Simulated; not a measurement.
For 1T (CdI2-type) TiTe₂, PBEsol-D3(BJ) (PAW) gives:

```
Property                    Result
------------------  --------------
lattice constant a         3.619 Å
c axis length              6.224 Å
bulk modulus              55.0 GPa
cohesive energy       5.06 eV/atom
formation enthalpy  -0.724 eV/atom
```

Task: What does r²SCAN-D4 (PAW) give for the same quantities?

Result: 
- lattice constant a: 3.789 Å (increases by 4.7 %)
- lattice parameter c: 6.683 Å (grows by 7.4 %)
- bulk modulus: 23.2 GPa (drops by 58 %)
- cohesive energy: 4.03 eV/atom (decreases by 1.03 eV/atom)
- formation enthalpy: -0.841 eV/atom (moves by -0.117 eV/atom)

Changes are worked out from the printed values.

Unless a cell is named, each level is at its own relaxed cell (PBEsol-D3(BJ) 23.53, r²SCAN-D4 27.68 Å³/atom).

Levels without +SOC leave out spin–orbit coupling, which shifts energies and cells of such heavy elements.

The program's density-functional and Hartree–Fock values are scalar-relativistic unless marked +SOC, with PAW data made under PBE.
